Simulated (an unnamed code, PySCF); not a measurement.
Breaking the C1–H3 bond in C2H6 (SMILES CC) (multiplicity 1 held, fragments rigid). Energies count from the point at 1.092 Å.
Geometry at that point (charge 0, multiplicity 1):
```xyz
8

C     -0.7587     0.0812    -0.0131
C      0.7587    -0.0812     0.0131
H     -1.2187    -0.6010    -0.7308
H     -1.0444     1.0969    -0.2942
H     -1.1970    -0.1254     0.9654
H      1.0444    -1.0969     0.2942
H      1.2187     0.6010     0.7308
H      1.1970     0.1254    -0.9654
```

Unrestricted levels (U-) break spin symmetry where that is lower. Active spaces are followed from a long bond inwards. Levels need not reach the same state.

Frozen-core correlation. Rows in 3-21G, 6-31G* carry no dispersion term and start afresh at each structure (6-31G* with six Cartesian d functions). MP2/6-31G* freezes PySCF's default core.

The values were computed with the unnamed code (Gaussian orbitals); PySCF for 3-21G rows, 6-31G* rows. Values without a source in brackets are computed.

Other levels give for the energy at R = 3.494 Å: U-PBE/cc-pVTZ 111.42; U-B3LYP/cc-pVTZ 112.95; U-wB97X-V/cc-pVTZ 114.99; FIC-MRCISD+Q on CASSCF(2,2)/cc-pVTZ 113.15 kcal/mol.

Q: What do these common cheap choices give for the same quantity: R-HF/3-21G, R-HF/6-31G*, U-HF/6-31G*, R-BP86/6-31G*, U-B3LYP/6-31G*, R-MP2/6-31G*?

A: R-HF/3-21G 200.46; R-HF/6-31G* 193.51; U-HF/6-31G* 89.51; R-BP86/6-31G* 137.79; U-B3LYP/6-31G* 113.82; R-MP2/6-31G* 145.29 kcal/mol. They span 89.51 to 200.46 kcal/mol.

Doubts at one or more of the structures used: a restricted determinant that unrestricted orbitals would lower (R-HF/3-21G, R-HF/6-31G*, R-BP86/6-31G*, R-MP2/6-31G*); a spin-contaminated determinant (U-HF/6-31G*, U-B3LYP/6-31G*, U-PBE/cc-pVTZ, U-B3LYP/cc-pVTZ, U-wB97X-V/cc-pVTZ).

The unnamed code is a first-principles code.
